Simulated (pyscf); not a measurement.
Single points on ωB97X-D3(BJ)/def2-SVP structures (PySCF, gas phase). Correlated levels are frozen-core, on RHF or UHF. ΔMP2 is the change of the MP2 total energy from the triple- to the quadruple-zeta basis.

**Question.** acetylene (HC≡CH) + amino radical (NH₂•) → •C≡CH + ammonia (NH₃)
Surface: doublet. Broken: C–H. Formed: H–N. Give ΔE‡ and ΔE from CCSD(T)/def2-TZVPP + ΔMP2(QZVPP), relative to the separated reactants.

**Answer.** ΔE‡ = 23.0 kcal/mol, ΔE = +25.2 kcal/mol. Zero-point energy shifts the barrier by +2.0 kcal/mol. It is a hydrogen abstraction, with an imaginary mode of 574i cm⁻¹. On the product side the descent ends in a bound adduct, 10.7 kcal/mol under the separated species and 3.1 kcal/mol under the saddle at ωB97X-D3(BJ)/def2-TZVP. At CCSD(T) the saddle lies under the separated products, which points to a path from their complex (located at ωB97X-D3(BJ) alone), and parting the products costs more than the saddle. At ωB97X-D3(BJ) the barrier from the zero used here is 20.4 kcal/mol. The same reactants have a lower exit, to •HC=CH–NH₂ (no saddle found, reaction energy -31.2 kcal/mol at ωB97M-D3(BJ)). One saddle was located; it need not be the lowest between these sides. The angle at the transferred H is 126°: a side-on saddle, likely not the lowest. The CCSD(T) − MP2 part came from the unnamed code, without density fitting, on the same reference. An open-shell T1 diagnostic exceeds 0.045. A UHF reference is spin-contaminated (<S²> up to 1.15), which harms MP2 most. C₂H has a Π state close over its Σ ground state, and the state reached was not checked.
